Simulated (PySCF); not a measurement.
Calculation: PBE-D3(BJ)/def2-TZVP // B3LYP-D3(BJ)/def2-TZVP (PySCF). All species are isolated molecules in the gas phase. Excitations are Tamm–Dancoff values on a coarser integration grid. The basis has no diffuse functions, so Rydberg states are missing or too high.

Reference species (SMILES): `C1[C@H]2C[C@@H]12` (neutral, multiplicity 1).

```json
{
 "T1 excitation (TDA)": "6.44 eV",
 "S1 oscillator strength": "0.000",
 "HOMO": "-5.81 eV"
}
```

Changed species: `C(C)=C=C`.

### Question
Predict the effect on the T1 excitation (TDA), S1 oscillator strength and HOMO.

### Answer
the T1 excitation (TDA) drops by 1.79 eV, to 4.65 eV; the S1 oscillator strength stays essentially unchanged; the HOMO drops by 0.25 eV, to -6.06 eV.
